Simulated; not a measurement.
## Molecular dynamics, step by step

C$_{2}$H$_{3}$ClN (SMILES [Cl-].CC#N) (charge -1), closed shell, PBE0-D4/def2-SVPD. Settings (timestep in fs, temperature in K; T counts 15 degrees of freedom):

```yaml
hamiltonian: {xc: pbe0, dispersion: d4}
md: {n_steps: 80, timestep: 0.25, temperature: 700, ensemble: nve, seed: 979, initial_velocities: maxwell_boltzmann}
```

Start (the SMILES describes the start alone):

Cl1  (-0.277, -0.310, -3.085)
C2  (-0.183, -0.255, 0.230)
C3  (0.515, 0.680, 1.081)
N4  (1.067, 1.421, 1.769)
H5  (0.181, -1.267, 0.418)
H6  (-1.253, -0.220, 0.442)
H7  (-0.050, -0.049, -0.854)
(Å)

```csv
step,time (fs),potential energy less the start (meV),kinetic energy (meV),T (K)
0,0.00,0.0,452.4,700
5,1.25,76.3,376.6,583
10,2.50,236.0,217.3,336
15,3.75,292.4,161.0,249
20,5.00,213.8,239.3,370
25,6.25,137.9,314.7,487
30,7.50,210.3,242.5,375
35,8.75,305.9,147.7,229
40,10.00,206.6,246.5,381
45,11.25,69.9,382.6,592
50,12.50,106.2,346.6,536
55,13.75,232.8,220.5,341
60,15.00,274.9,178.5,276
65,16.25,196.2,256.8,397
70,17.50,128.1,324.6,502
75,18.75,189.7,263.2,407
80,20.00,264.1,189.2,293
```

Step 45, positions (Å) and forces (eV/Å):

| atom | x | y | z | Fx | Fy | Fz |
| --- | --- | --- | --- | --- | --- | --- |
| Cl1 | -0.285 | -0.328 | -3.097 | -0.022 | 0.008 | -0.051 |
| C2 | -0.150 | -0.212 | 0.180 | -0.530 | -0.222 | 1.790 |
| C3 | 0.474 | 0.711 | 1.113 | 0.786 | -0.192 | -0.497 |
| N4 | 1.088 | 1.394 | 1.820 | -0.259 | 0.125 | 0.164 |
| H5 | 0.297 | -1.214 | 0.282 | -0.036 | 0.157 | -0.001 |
| H6 | -1.203 | -0.259 | 0.495 | -0.136 | -0.280 | -0.246 |
| H7 | -0.126 | 0.063 | -0.863 | 0.196 | 0.405 | -1.160 |

Step 70, positions (Å) and forces (eV/Å):

```
atom       x       y       z      Fx      Fy      Fz
 Cl1  -0.289  -0.338  -3.103  -0.029   0.044  -0.017
  C2  -0.153  -0.179   0.181  -0.522   0.360  -1.324
  C3   0.487   0.723   1.114  -0.164  -0.365  -0.044
  N4   1.089   1.382   1.853  -0.098   0.161   0.029
  H5   0.309  -1.158   0.231   0.738  -0.339  -0.177
  H6  -1.202  -0.452   0.374  -0.120   0.679   0.355
  H7  -0.138   0.172  -0.934   0.196  -0.540   1.176
```

Step 75, positions (Å) and forces (eV/Å):

```json
{"atom": "Cl1", "x": "-0.290", "y": "-0.339", "z": "-3.105", "Fx": "-0.030", "Fy": "0.023", "Fz": "-0.031"}
{"atom": "C2", "x": "-0.158", "y": "-0.176", "z": "0.178", "Fx": "0.508", "Fy": "1.711", "Fz": "-0.784"}
{"atom": "C3", "x": "0.489", "y": "0.723", "z": "1.112", "Fx": "0.021", "Fy": "0.039", "Fz": "0.415"}
{"atom": "N4", "x": "1.090", "y": "1.382", "z": "1.861", "Fx": "-0.406", "Fy": "-0.221", "Fz": "-0.402"}
{"atom": "H5", "x": "0.315", "y": "-1.107", "z": "0.210", "Fx": "1.457", "Fy": "-1.749", "Fz": "-0.120"}
{"atom": "H6", "x": "-1.160", "y": "-0.462", "z": "0.349", "Fx": "-1.737", "Fy": "0.320", "Fz": "0.731"}
{"atom": "H7", "x": "-0.132", "y": "0.169", "z": "-0.891", "Fx": "0.185", "Fy": "-0.123", "Fz": "0.191"}
```

Last step (80):

```xyz
7
angstrom
Cl -0.2913 -0.3413 -3.1059
C -0.1617 -0.1704 0.1736
C 0.4913 0.7236 1.1111
N 1.0905 1.3804 1.8679
H 0.3422 -1.0811 0.1884
H -1.1426 -0.4670 0.3348
H -0.1224 0.1637 -0.8470
```

Hardware: 4 CPU threads of an Arm Neoverse V2, shared host. Wall time about 79 s.
